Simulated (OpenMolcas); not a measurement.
# HS (SMILES [SH]) at 6 levels

We compute a comparison of 6 runs (UHF/3-21G, UB3LYP/3-21G, UM06-2X/3-21G, UPBE/3-21G, USVWN5/3-21G, ROMP2/3-21G) of HS. 

Program for the calculation: OpenMolcas 26.06.

3 further runs of the same task are left out: 1 that didn't finish, 2 set aside as unsound or not needed.

### 1 The molecule

HS has 2 atoms, charge 0, and is taken as a doublet. SMILES: `[SH]`. The coordinates come from a GFN2-xTB relaxation.

Bond lengths: S1–H2 1.330 Å.

### 2 The energy at UHF/3-21G (run 1)

test.input reads:

```
&GATEWAY
 BasLib = $CurrDir
 Coord
 2
 bohr
 S      1.07338334    -0.35086545     0.55197010
 H     -1.07338334     0.35086545    -0.55197010
 Basis = 3-21G
 Group = NoSym

&SEWARD

&SCF
 UHF
 Spin = 2
 Thresholds = 1e-10 1e-07 1e-07 1e-05
 PrOrbitals = 1 1
```

The basis set 3-21G is read from a file made from the Basis Set Exchange's data (not shown).

The run is started by

```bash
$ export MOLCAS_MEM=1860
$ pymolcas test.input > test.log
```

Output:

```text
--- Start Module: gateway ---
[...]
--- Stop Module: gateway /rc=_RC_ALL_IS_WELL_ ---
--- Start Module: seward ---
[...]
      Basis functions           15
--- Stop Module: seward /rc=_RC_ALL_IS_WELL_ ---
--- Start Module: scf ---
[...]
       Convergence after  12 Iterations
[...]
::    Total SCF energy                               -396.1180991448
[...]
      Total spin, S                                     0.5013038172
[...]
      Total electronic charge=   17.000000
      Total            charge=   -0.000000
[...]
      Dipole Moment (debye):
      Origin of the operator (angstrom)=    0.5333   -0.1743    0.2742
                   X= -1.1505E+00               Y=  3.7608E-01               Z= -5.9164E-01           Total=  1.3473E+00
      Quadrupole Moment (debye*angstrom):
[...]
--- Stop Module: scf /rc=_RC_ALL_IS_WELL_ ---
[...]
```

It took 1.5 s on 1 thread of Arm Neoverse V2, shared host; peak memory 0.37 GiB.

### 3 The energy at UB3LYP/3-21G (run 2)

test.inp reads:

```
* HS Kohn-Sham DFT
&GATEWAY
BasLib=$CurrDir
Coord
2
bohr
S      1.07338334    -0.35086545     0.55197010
H     -1.07338334     0.35086545    -0.55197010
Basis=3-21G
Group=NoSym
&SEWARD
GridInput
Grid=UltraFine
End of Grid
&SCF
UHF
Spin=2
KSDFT=B3LYP
Thresholds=1e-10 1e-07 1e-07 1e-05
PrOrbitals=1 1
```

The basis set 3-21G is read from a file made from the Basis Set Exchange's data (not shown).

The run is started by

```bash
$ export MOLCAS_MEM=1860
$ pymolcas test.inp > test.log
```

Output:

```text
--- Start Module: gateway ---
[...]
--- Stop Module: gateway /rc=_RC_ALL_IS_WELL_ ---
--- Start Module: seward ---
[...]
      Basis functions           15
--- Stop Module: seward /rc=_RC_ALL_IS_WELL_ ---
--- Start Module: scf ---
[...]
       Convergence after  10 Iterations
[...]
::    Total KS-DFT energy                            -396.7808089600
[...]
      Total spin, S                                     0.5003665916
[...]
      Total electronic charge=   17.000000
      Total            charge=   -0.000000
[...]
      Dipole Moment (debye):
      Origin of the operator (angstrom)=    0.5333   -0.1743    0.2742
                   X= -1.1184E+00               Y=  3.6560E-01               Z= -5.7514E-01           Total=  1.3097E+00
      Quadrupole Moment (debye*angstrom):
[...]
--- Stop Module: scf /rc=_RC_ALL_IS_WELL_ ---
[...]
```

Wall time 2.9 s (1 thread of Arm Neoverse V2, shared host); peak memory 0.37 GiB.

### 4 A single-point energy at UM06-2X/3-21G (run 3)

test.input reads:

```
&GATEWAY
BasLib
$CurrDir
Coord
2
bohr
S      1.07338334    -0.35086545     0.55197010
H     -1.07338334     0.35086545    -0.55197010
Basis
3-21G
Group
NoSym
&SEWARD
GridInput
Grid=UltraFine
End of Grid
&SCF
UHF
Spin
2
KSDFT
M062X
Thresholds
1e-10 1e-07 1e-07 1e-05
PrOrbitals
1 1
```

The basis set 3-21G is read from a file made from the Basis Set Exchange's data (not shown).

The run is started by

```bash
$ export MOLCAS_MEM=1860
$ pymolcas test.input > test.log
```

Output:

```text
--- Start Module: gateway ---
[...]
--- Stop Module: gateway /rc=_RC_ALL_IS_WELL_ ---
--- Start Module: seward ---
[...]
      Basis functions           15
--- Stop Module: seward /rc=_RC_ALL_IS_WELL_ ---
--- Start Module: scf ---
[...]
       Convergence after  34 Iterations
[...]
::    Total KS-DFT energy                            -396.7339917428
[...]
      Total spin, S                                     0.5005990030
[...]
      Total electronic charge=   17.000000
      Total            charge=   -0.000000
[...]
      Dipole Moment (debye):
      Origin of the operator (angstrom)=    0.5333   -0.1743    0.2742
                   X= -1.1646E+00               Y=  3.8067E-01               Z= -5.9886E-01           Total=  1.3637E+00
      Quadrupole Moment (debye*angstrom):
[...]
--- Stop Module: scf /rc=_RC_ALL_IS_WELL_ ---
[...]
```

Wall time 7.8 s (1 thread of Arm Neoverse V2, shared host); peak memory 0.37 GiB.

Runs 4 to 5 aren't shown in full; the table further down has their settings and results.

### 5 A single-point energy at ROMP2/3-21G (run 6)

test.inp reads:

```
* HS ROMP2
&GATEWAY
BasLib = $CurrDir
Coord
2
bohr
S      1.07338334    -0.35086545     0.55197010
H     -1.07338334     0.35086545    -0.55197010
Basis = 3-21G
Group = NoSym
&SEWARD
&SCF
UHF
Spin = 2
Thresholds = 1e-10 1e-07 1e-07 1e-05
PrOrbitals = 1 1
&RASSCF
FileOrb = $Project.UnaOrb
Spin = 2
Nactel = 1 0 0
Inactive = 8
Ras2 = 1
OutOrbitals = Canonical
OrbListing = Nothing
&CASPT2
IPEA = 0.0
Frozen = 5
```

The basis set 3-21G is read from a file made from the Basis Set Exchange's data (not shown).

The run is started by

```bash
$ export MOLCAS_MEM=1860
$ pymolcas test.inp > test.log
```

Output:

```text
--- Start Module: gateway ---
[...]
--- Stop Module: gateway /rc=_RC_ALL_IS_WELL_ ---
[...]
      Basis functions           15
[...]
       Convergence after  12 Iterations
[...]
::    Total SCF energy                               -396.1180991448
[...]
      Total spin, S                                     0.5013038172
[...]
--- Start Module: rasscf ---
[...]
      Number of active orbitals                  1
[...]
      Spin quantum number                      0.5
[...]
      Active orbitals                            1
[...]
      Number of CSFs                             1
[...]
      Number of root(s) required                 1
[...]
      Convergence after  6 iterations
[...]
      printout of CI-coefficients larger than  0.05 for root  1
      energy=    -396.117389
      conf/sym  1     Coeff  Weight
             1  u   1.00000 1.00000
      Natural orbitals and occupation numbers for root  1
      sym 1:   1.000000
      ************************************************************************************************************************
      *                                                    Final results                                                     *
[...]
::    RASSCF root number  1 Total energy:   -396.11738858
[...]
      Total electronic charge=   17.000000
      Total            charge=   -0.000000
[...]
      Dipole Moment (debye):
      Origin of the operator (angstrom)=    0.5333   -0.1743    0.2742
                   X= -1.1441E+00               Y=  3.7399E-01               Z= -5.8835E-01           Total=  1.3398E+00
      Quadrupole Moment (debye*angstrom):
[...]
--- Stop Module: rasscf /rc=_RC_ALL_IS_WELL_ ---
--- Start Module: caspt2 ---
[...]
      E2 (Variational):          -0.0424600665
      Total energy:            -396.1598486462
[...]
      Reference weight:           0.98098
[...]
::    CASPT2 Root  1     Total energy:   -396.15984865
[...]
```

It took 2.1 s on 1 thread of Arm Neoverse V2, shared host; peak memory 0.37 GiB.

### 6 All runs side by side

| run | level | integration grid | frozen core orbitals | energy (Eh) | dipole moment (D) | HOMO energy (eV) | LUMO energy (eV) | wall time |
| --- | --- | --- | --- | --- | --- | --- | --- | --- |
| 1 | UHF/3-21G | – | – | -396.118099 | 1.35 | -10.30 | 0.03 | 1.5 s |
| 2 | UB3LYP/3-21G | UltraFine | – | -396.780809 | 1.31 | -7.05 | -4.95 | 2.9 s |
| 3 | UM06-2X/3-21G | UltraFine | – | -396.733992 | 1.36 | -8.44 | -3.57 | 7.8 s |
| 4 | UPBE/3-21G | UltraFine | – | -396.579762 | 1.35 | -5.98 | -5.81 | 28 s |
| 5 | USVWN5/3-21G | UltraFine | – | -395.369673 | 1.42 | -6.22 | -6.01 | 2.6 s |
| 6 | ROMP2/3-21G | – | 5 | -396.159849 | – | – | – | 2.1 s |

### 7 Results

```
           quantity          value
run 6: total energy  -396.15985 Eh
```

In words: Over runs 1, 2, 3, 4, 5 the dipole moment (its size) runs from 1.31 D (UB3LYP/3-21G) to 1.42 D (USVWN5/3-21G). Totals of different functionals can't be ranked against each other. All runs together took 45 s, the longest 28 s.
